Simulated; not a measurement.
Input file:

```yaml
crystal:
  periodic: [false, false, false]
  atoms:
    - {symbol: P, position_ang: [-0.017448, -0.314586, 1.057946]}
    - {symbol: C, position_ang: [-0.018281, 1.058678, 0.090100]}
    - {symbol: Si, position_ang: [0.029683, -0.181735, -1.216015]}
    - {symbol: H, position_ang: [-0.073094, 2.115781, 0.299281]}
basis:
  gaussian: {orbitals: cc-pVDZ}
magnetization: {spin_polarized: false}
correlation: {method: ccsd_t, electrons: outside_noble_gas, diis_vectors: 12}
accuracy: high
output: {forces: true}
```

```sh
$ dft run in.yaml --threads 1 --pin off --events-out ev --progress --plain --max-ram 2393MiB
```

**Question.** Roughly how long does this take on 1 thread of Intel Xeon, shared host, and how much host memory?

**Answer.** 25 s wall and 0.22 GiB.

```
1200 factors; integrals over basis functions are off by at most 3.5e-9 eV
mean field evaluation 1: about -18177.5077 eV, gradient 1.9e1 eV
mean field evaluation 2: about -18177.5621 eV, gradient 1.9e1 eV
mean field evaluation 4: about -18178.7309 eV, gradient 2.7e0 eV
mean field evaluation 8: about -18178.7656 eV, gradient 1.9e-1 eV
mean field evaluation 16: about -18178.7661 eV, gradient 2.5e-8 eV
mean field evaluation 32: about -18169.6437 eV, gradient 1.2e0 eV
mean field evaluation 64: about -18172.5929 eV, gradient 5.0e-3 eV
mean field -18178.76610019 eV, -668.0573321718 hartree, gradient 2.5e-8 eV, S^2 0.000000; 0 other end points of the search recorded, 0 dependent functions left out
11 core orbitals not correlated: weight in the atoms' cores, before any rotation towards them, 1.000 or more for the frozen orbitals, at most 0.000 for the correlated occupied ones
reference -18178.76610019 eV, -668.0573321718 hartree; 7, 7 occupied and 37, 37 virtual orbitals, 1200 factors
second order -8.71096121 eV of doubles, -0.00000000 eV of singles
cycle   1  -9.02287477 eV  change   -3.1e-1 eV  update   9.5e-2
cycle   2  -9.38400825 eV  change   -3.6e-1 eV  update   3.2e-2
cycle   3  -9.44699798 eV  change   -6.3e-2 eV  update   1.4e-2
...
cycle  15  -9.44750557 eV  change    1.3e-7 eV  update   1.8e-7
cycle  16  -9.44750560 eV  change   -2.4e-8 eV  update   8.7e-8
cycle  17  -9.44750563 eV  change   -3.2e-8 eV  update   4.5e-8
cycle  18  -9.44750564 eV  change   -8.2e-9 eV  update   3.3e-8
cycle  19  -9.44750519 eV  change    4.4e-7 eV  update   1.8e-7
cycle  20  -9.44750524 eV  change   -4.1e-8 eV  update   6.7e-8
cycle  21  -9.44750520 eV  change    3.4e-8 eV  update   2.3e-8
cycle  22  -9.44750521 eV  change   -6.0e-9 eV  update   7.8e-9
cycle  23  -9.44750521 eV  change  -8.4e-11 eV  update   2.8e-9
cycle  24  -9.44750521 eV  change    1.4e-9 eV  update   1.1e-9
perturbative correction -0.48560937 eV, -0.0178458153 hartree
the calculation of the forces begins
Total energy: -18188.69921477 eV, -668.4223673997 hartree
Atom 0 at    -0.017448    -0.314586     1.057946 Å, force     0.024051    -1.183778     0.793338 eV/Å
Atom 1 at    -0.018281     1.058678     0.090100 Å, force    -0.102255     1.219424    -0.258513 eV/Å
Atom 2 at     0.029683    -0.181735    -1.216015 Å, force     0.055006    -0.756059    -0.716996 eV/Å
Atom 3 at    -0.073094     2.115781     0.299281 Å, force     0.023197     0.720413     0.182171 eV/Å
Dipole moment:    -0.008740     0.152401     0.034988 e Å
```

Forces (eV/Å):
```
P    0.024 -1.184  0.793
C   -0.102  1.219 -0.259
Si   0.055 -0.756 -0.717
H    0.023  0.720  0.182
```
